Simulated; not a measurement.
# Molecular dynamics of BClH$_{3}$N

Input file:

```yaml
crystal:
  periodic: [false, false, false]
  atoms:
    - { symbol: B, position_ang: [0.051773, -0.062701, -0.059819] }
    - { symbol: H, position_ang: [-0.024324, -0.568923, 1.030607] }
    - { symbol: "N", position_ang: [1.254359, -0.010312, -0.746929] }
    - { symbol: H, position_ang: [2.110218, -0.390825, -0.365796] }
    - { symbol: H, position_ang: [1.351539, 0.407586, -1.66395] }
    - { symbol: Cl, position_ang: [-1.409465, 0.625174, -0.789112] }
basis:
  gaussian: { orbitals: def2-SVP }
hamiltonian:
  xc: pbe0
  dispersion: d4
md:
  timestep: 2.5
  n_steps: 40
  ensemble: nvt_langevin
  temperature: 1000.0
  initial_velocities: maxwell_boltzmann
  seed: 198276
  friction: 0.001
```

Run as:

```bash
$ dft run input.yaml --threads 1 --pin off --max-ram 2048MiB --backend cpu --events-out ev --progress --plain --runs-dir out
```

It starts from a relaxed structure.

Output, in part (step lines, the closing report, with atoms numbered from 0):

```
md step     0: t =     0.00 fs  T =   833.3 K  F+E_penalty+E_count = -14727.88875754 eV  E_kin = 0.646300 eV  (22 SCF iters)
md step    33: t =    82.50 fs  T = 358132.0 K  F+E_penalty+E_count = -14703.48483263 eV  E_kin = 277.752827 eV  (80 SCF iters)
md step    34: t =    85.00 fs  T = 355167.2 K  F+E_penalty+E_count = -14703.33940678 eV  E_kin = 275.453460 eV  (79 SCF iters)
md step    35: t =    87.50 fs  T = 353920.6 K  F+E_penalty+E_count = -14702.98028204 eV  E_kin = 274.486676 eV  (81 SCF iters)
md step    36: t =    90.00 fs  T = 352804.3 K  F+E_penalty+E_count = -14703.14493280 eV  E_kin = 273.620867 eV  (118 SCF iters)
md step    37: t =    92.50 fs  T = 350640.3 K  F+E_penalty+E_count = -14703.63343569 eV  E_kin = 271.942588 eV  (121 SCF iters)
md step    38: t =    95.00 fs  T = 349321.9 K  F+E_penalty+E_count = -14703.76717773 eV  E_kin = 270.920118 eV  (123 SCF iters)
md step    39: t =    97.50 fs  T = 347550.4 K  F+E_penalty+E_count = -14703.55287654 eV  E_kin = 269.546186 eV  (116 SCF iters)
[... lines left out ...]
md step    40: t =   100.00 fs  T = 346087.1 K  F+E_penalty+E_count = -14703.44479166 eV  E_kin = 268.411345 eV  (224 SCF iters)
Total energy: -14703.44484922 eV, -540.3416318560 hartree
Atom 0 at    -4.182159    -0.598097     1.095939 Å, force     1.078699     1.407172    -1.485300 eV/Å
Atom 1 at    -0.960929    -1.739314     5.297500 Å, force    -3.568584    -2.686055    -0.345261 eV/Å
Atom 2 at    -1.974326    -2.499173     5.196988 Å, force     3.557220     2.704690     0.313119 eV/Å
Atom 3 at   145.029282    -0.616659   -72.043922 Å, force    -0.000068     0.000010     0.000022 eV/Å
Atom 4 at    -3.501513    16.458541   -22.322041 Å, force     0.000066    -0.000011    -0.000024 eV/Å
Atom 5 at    -2.765585     1.285422    -0.903270 Å, force    -1.067333    -1.425805     1.517444 eV/Å
Dipole moment:    -0.401275    -0.509485     0.824599 e Å
```

The steps, from the saved trajectory:

```
time (fs)   T (K)  potential energy less start (eV)
      0.0     833                             0.000
      2.5     733                             0.682
      5.0     849                             1.385
      7.5     721                             1.441
     10.0    1163                             0.847
     12.5    3781                             3.127
     15.0   12745                             6.113
     17.5    9799                             7.424
     20.0    8677                             8.469
     22.5    8473                            10.213
     25.0    7952                            10.462
     27.5    9428                             8.665
     30.0   94646                            22.627
     32.5  404382                            17.393
     35.0  402057                            18.981
     37.5  405569                            16.205
     40.0  398597                            19.522
     42.5  396050                            19.152
     45.0  395356                            18.906
     47.5  392561                            19.472
     50.0  388923                            20.939
     52.5  384628                            22.072
     55.0  383482                            22.331
     57.5  381813                            22.403
     60.0  379392                            22.939
     62.5  375932                            23.794
     65.0  372889                            24.269
     67.5  372439                            24.066
     70.0  370273                            23.880
     72.5  366543                            24.175
     75.0  363731                            24.765
     77.5  361181                            24.983
     80.0  359582                            24.633
     82.5  358132                            24.404
     85.0  355167                            24.549
     87.5  353921                            24.908
     90.0  352804                            24.744
     92.5  350640                            24.255
     95.0  349322                            24.122
     97.5  347550                            24.336
    100.0  346087                            24.444
```

All steps were run. The temperature shot up to 410000 K, far beyond the bath's, so the integration failed: the time step of 2.5 fs is too long for the fastest motions that this run met, and the later frames carry no physical meaning.

Parted: B1–H2 1.20 → 5.42 Å, B1–N3 1.39 → 5.03 Å, B1–Cl6 1.77 → 3.09 Å, N3–H4 1.01 → 166.07 Å, N3–H5 1.01 → 33.45 Å. Joined: H2–N3 2.26 → 1.27 Å. It ends as B + Cl + H + H + HN. Pairs count as bonded within 1.25 times the sum of covalent radii (0.12 Å more for H–H).

Last frame:

```xyz
6
Properties=species:S:1:pos:R:3
B -4.182 -0.598 1.096
H -0.961 -1.739 5.298
N -1.974 -2.499 5.197
H 145.029 -0.617 -72.044
H -3.502 16.459 -22.322
Cl -2.766 1.285 -0.903
```

Run time: 65 s on 1 thread of Arm Neoverse V2, with other jobs on the host, peak memory 0.12 GiB.
